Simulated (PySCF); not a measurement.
# Telling isomers of C$_{6}$H$_{8}$ apart by NMR

Averaged over atoms made equivalent by symmetry, fast rotation or ring inversion, one conformer, in vacuum, no relativistic terms. Coordinates at the GFN2-xTB level; shieldings: GIAO PBE0/pcSseg-1; PySCF 2.14.

Scale: ¹H (σ = 31.72 ppm), ¹³C (σ = 186.93 ppm) against TMS (reference shieldings calculated alike). Where no couplings were computed, multiplicities follow the n + 1 count of equivalent neighbours, and m marks all less simple cases (inequivalent or close neighbours, rings, F or P nearby). Shifts are as computed. Against solution values, carbons near 30 ppm lie about +3 ppm off and those near 130 ppm about +5 ppm. Of 1211 compounds with measured shifts, 218 miss one by over three times the rms of a fit or turn the order of signals round; such compounds aren't used in these exercises.

(1) Tabulate the signals of `C=C(C)C#CC`, `CC#CC1CC1`, `C#C/C=C\CC` and their relative energies.

(2) What is the quickest way to tell C=C(C)C#CC from CC#CC1CC1?

(3) What is the quickest way to tell C=C(C)C#CC from C#C/C=C\CC?

(4) What is the quickest way to tell CC#CC1CC1 from C#C/C=C\CC?

## Answers

(1) 
| SMILES | carbon types | δC | δH | E rel. (kcal/mol) |
| --- | --- | --- | --- | --- |
| C=C(C)C#CC | 3×C 1×CH2 2×CH3 | 135.4, 128.1, 95.7, 87.3, 27.3, 5.6 | 5.55 (m, 1H), 5.49 (m, 1H), 2.16 (s, 3H), 1.95 (s, 3H) | 0.0 |
| CC#CC1CC1 | 2×C 1×CH 2×CH2 1×CH3 | 89.6, 77.1, 10.6, 4.8, 2.4 | 1.93 (s, 3H), 1.25 (m, 1H), 0.63 (m, 2H), 0.52 (m, 2H) | 6.5 |
| C#C/C=C\CC | 1×C 3×CH 1×CH2 1×CH3 | 158.5, 113.8, 92.5, 84.7, 29.6, 15.9 | 6.30 (m, 1H), 5.68 (m, 1H), 2.89 (d, 1H), 2.58 (m, 2H), 1.08 (t, 3H) | 6.2 |

Energies are electronic energies at PBE0/pcSseg-1 on these geometries, without zero-point or thermal terms, each for the one conformer computed, which needn't be the lowest.

(2) Count the carbon signals: 6 against 5. The first has a terminal =CH2 carbon at 128.1 ppm, the second a three-membered-ring carbon (CH2) at 10.6 ppm. Their most deshielded carbons lie at 135.4 and 89.6 ppm. In the proton spectra the most deshielded non-exchanging signals are 5.55 (m, 1H) and 1.93 (s, 3H).

(3) Both give the same number of carbon signals, but DEPT or the intensities differ. The first has a terminal =CH2 carbon at 128.1 ppm, the second an alkene CH at 158.5 ppm. Their most deshielded carbons lie at 135.4 and 158.5 ppm. In the proton spectra the most deshielded non-exchanging signals are 5.55 (m, 1H) and 6.30 (m, 1H).

(4) Count the carbon signals: 5 against 6. The first has a three-membered-ring carbon (CH) at 2.4 ppm, the second an alkene CH at 158.5 ppm. Their most deshielded carbons lie at 89.6 and 158.5 ppm. In the proton spectra the most deshielded non-exchanging signals are 1.93 (s, 3H) and 6.30 (m, 1H).

Time and hardware: 3 timed runs behind this (PBE0/pcSseg-1 NMR shielding; inputs of 14 atoms) needed 19 to 22 s of wall time each, on one thread of Arm Neoverse N1 or Intel Xeon at 2.6 GHz. The hosts were shared with other jobs.
